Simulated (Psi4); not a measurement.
**wB97X-D/cc-pVDZ (sweep point 3) run of C2H7Al (SMILES [CH3][AlH][CH3])**

What is the vertical ionisation energy of C2H7Al at wB97X-D/cc-pVDZ (sweep point 3)? 

The results are computed with Psi4 1.11.

4 further runs of the same task are left out: 4 set aside as unsound or not needed.

## 1. The molecule

C2H7Al has 10 atoms, charge 0, and is taken as a singlet. As SMILES, `[CH3][AlH][CH3]`. The shape is that of a PBE0-D4/def2-TZVP optimisation.

Bond lengths: C1–Al2 1.954 Å, Al2–C3 1.954 Å, C1–H4 1.095 Å, C1–H5 1.092 Å, C1–H6 1.096 Å, Al2–H7 1.595 Å, C3–H8 1.093 Å, C3–H9 1.095 Å, C3–H10 1.096 Å. Some angles: C1–Al2–C3 121.2°, C1–Al2–H7 120.2°, C3–Al2–H7 118.5°, Al2–C1–H4 111.1°, Al2–C1–H5 113.4°, Al2–C1–H6 110.4°, Al2–C3–H8 113.4°, Al2–C3–H9 111.0°, Al2–C3–H10 110.5°, H4–C1–H5 108.0°.

## 2. A single-point energy at wB97X-D/cc-pVDZ (sweep point 3)

job.in reads:

```
memory 1600 MB

molecule molecule1 {
  0 1
  C     -1.219100     0.923600    -0.783300
  Al     0.496800     0.021800    -0.536400
  C      0.903900    -0.949000     1.109700
  H     -2.054000     0.233200    -0.621200
  H     -1.337000     1.368500    -1.773800
  H     -1.340300     1.723700    -0.043600
  H      1.605700     0.078800    -1.681200
  H      0.069000    -0.980000     1.814000
  H      1.201900    -1.980900     0.894300
  H      1.756300    -0.490900     1.624500
  symmetry c1
}

set globals {
  basis                cc-pVDZ
  puream               true
  scf_type             pk
  dft_radial_points    35
  dft_spherical_points 110
}

E, wfn = energy("wb97x-d", return_wfn=True)
```

Launch:

```sh
$ psi4 job.in job.out -n 1
```

job.out:

```text
[...]
  Running in c1 symmetry.
[...]
  Nuclear repulsion =   96.450436935966493
[...]
  Multiplicity = 1
[...]
  Nalpha       = 16
  Nbeta        = 16
[...]
    Number of basis functions: 81
[...]
   @RKS iter   1:  -322.53644956433891   -6.37278e-01   9.03185e-03 DIIS/ADIIS
[...]
   @RKS iter   7:  -322.82047200874570   -7.15792e-08   7.76034e-07 DIIS
[...]
    Orbital Energies [Eh]
    ---------------------
    Doubly Occupied:
       1A    -56.168390     2A    -10.264758     3A    -10.264308
       4A     -4.231306     5A     -2.775132     6A     -2.766777
       7A     -2.766322     8A     -0.774099     9A     -0.764125
      10A     -0.478866    11A     -0.472549    12A     -0.470488
      13A     -0.465062    14A     -0.464688    15A     -0.356518
      16A     -0.351172
[...]
  @RKS Final Energy:  -322.82047200874570
   => Energetics <=
    Nuclear Repulsion Energy =             96.4504369359664935
    One-Electron Energy =                -635.5319884938352288
    Two-Electron Energy =                 238.7897172676636046
    DFT Exchange-Correlation Energy =     -22.5259820876714834
    Empirical Dispersion Energy =          -0.0026556308690538
    VV10 Nonlocal Energy =                  0.0000000000000000
    Total Energy =                       -322.8204720087456394
[...]
 Multipole Moments:
 ------------------------------------------------------------------------------------
     Multipole            Electronic (a.u.)      Nuclear  (a.u.)        Total (a.u.)
 ------------------------------------------------------------------------------------
 L = 1.  Multiply by 2.5417464519 to convert [e a0] to [Debye]
 Dipole X            :          1.2820781           -1.4775832           -0.1955051
 Dipole Y            :          0.0786964           -0.0876992           -0.0090029
 Dipole Z            :         -1.4970071            1.7012199            0.2042128
 Magnitude           :                                                    0.2828536
[...]
```

It took 9.6 s on 1 thread of AMD EPYC 7R43 (Zen 3), shared host; peak memory 0.49 GiB.

## 3. The doublet cation

input.inp reads:

```
memory 1600 mb

molecule m {
  1 2
  C     -1.219100     0.923600    -0.783300
  Al     0.496800     0.021800    -0.536400
  C      0.903900    -0.949000     1.109700
  H     -2.054000     0.233200    -0.621200
  H     -1.337000     1.368500    -1.773800
  H     -1.340300     1.723700    -0.043600
  H      1.605700     0.078800    -1.681200
  H      0.069000    -0.980000     1.814000
  H      1.201900    -1.980900     0.894300
  H      1.756300    -0.490900     1.624500
  symmetry c1
}

set basis cc-pVDZ
set reference uks
set puream true
set scf_type pk
set dft_radial_points 35
set dft_spherical_points 110
set maxiter 100

E = energy('wb97x-d')
```

Launch:

```sh
$ psi4 input.inp input.out -n 1
```

input.out:

```text
[...]
  Running in c1 symmetry.
[...]
  Nuclear repulsion =   96.450436935966493
[...]
  Multiplicity = 2
[...]
  Nalpha       = 16
  Nbeta        = 15
[...]
    Number of basis functions: 81
[...]
   @UKS iter   1:  -322.16591266867556   -2.66741e-01   8.47632e-03 ADIIS/DIIS
[...]
   @UKS iter  14:  -322.44493100802430    7.12670e-07   7.82654e-07 DIIS
[...]
   @S^2 Observed:                7.620238982E-01
[...]
    Orbital Energies [Eh]
    ---------------------
    Alpha Occupied:
       1A    -56.442205     2A    -10.491190     3A    -10.486739
       4A     -4.502130     5A     -3.043976     6A     -3.042057
       7A     -3.035596     8A     -0.993972     9A     -0.980717
      10A     -0.759110    11A     -0.687244    12A     -0.682313
      13A     -0.676051    14A     -0.671521    15A     -0.634765
      16A     -0.586319
    Alpha Virtual:
      17A     -0.179334    18A     -0.102644    19A     -0.070042
      20A     -0.032327    21A      0.013493    22A      0.022461
      23A      0.028222    24A      0.032796    25A      0.045005
[...]
  @UKS Final Energy:  -322.44493100802430
   => Energetics <=
    Nuclear Repulsion Energy =             96.4504369359664935
    One-Electron Energy =                -627.9111878659939521
    Two-Electron Energy =                 231.3706103810554282
    DFT Exchange-Correlation Energy =     -22.3521348281832282
    Empirical Dispersion Energy =          -0.0026556308690538
    VV10 Nonlocal Energy =                  0.0000000000000000
    Total Energy =                       -322.4449310080242981
[...]
 Multipole Moments:
 ------------------------------------------------------------------------------------
     Multipole            Electronic (a.u.)      Nuclear  (a.u.)        Total (a.u.)
 ------------------------------------------------------------------------------------
 L = 1.  Multiply by 2.5417464519 to convert [e a0] to [Debye]
 Dipole X            :          1.8796705           -1.4775832            0.4020873
 Dipole Y            :          0.1322996           -0.0876992            0.0446004
 Dipole Z            :         -2.1601800            1.7012199           -0.4589601
 Magnitude           :                                                    0.6118070
[...]
```

Run time: 12 s. Hardware: 1 thread of AMD EPYC 7R43 (Zen 3), shared host; peak memory 0.47 GiB.

## 4. Outcome

Level: wB97X-D/cc-pVDZ (sweep point 3).

| quantity | value |
| --- | --- |
| singlet C2H7Al: total energy | -322.82047 Eh |
| singlet C2H7Al: dipole moment | 0.72 D |
| singlet C2H7Al: HOMO energy | -9.56 eV |
| singlet C2H7Al: LUMO energy | 0.90 eV |
| singlet C2H7Al: HOMO–LUMO gap | 10.46 eV |
| singlet C2H7Al: dispersion energy | -6.97 kJ/mol |
| doublet cation: total energy | -322.44493 Eh |
| doublet cation: HOMO energy (highest over α and β) | -15.06 eV |
| doublet cation: LUMO energy (lowest over α and β) | -10.71 eV |
| doublet cation: dispersion energy | -6.97 kJ/mol |
| doublet cation: ⟨S²⟩ | 0.762 |
| vertical ionisation energy (to the doublet cation) | 10.219 eV |

**Reading.** The vertical ionisation energy comes to 10.22 eV (236 kcal/mol). −ε(HOMO) before ionisation, 9.56 eV, is 0.66 eV below this ionisation energy.
